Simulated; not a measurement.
## InAgO2 (R-3m, No. 166)

These are HSE06 (plane waves, PAW) values and carry that method's errors.

Numerical settings: plane-wave cutoff 460 eV, 8×8×8 k mesh, Fermi–Dirac smearing 0.01 eV, no spin polarisation, scalar-relativistic PAW data made under PBE.

Cell: measured lattice: a = 3.277 Å, b = 3.277 Å, c = 18.878 Å, α = 90.00°, β = 90.00°, γ = 120.00°.

```
Quantity                                       Value
-------------------------------------------  -------
band gap                                     1.65 eV
smallest direct gap on the k points sampled  2.57 eV
```

Note: cell and atoms aren't relaxed at this level (pressure 1.4 GPa).

Spin–orbit coupling is not included.

Static lattice: no zero-point or thermal effects.

The program is a code for electronic structure.
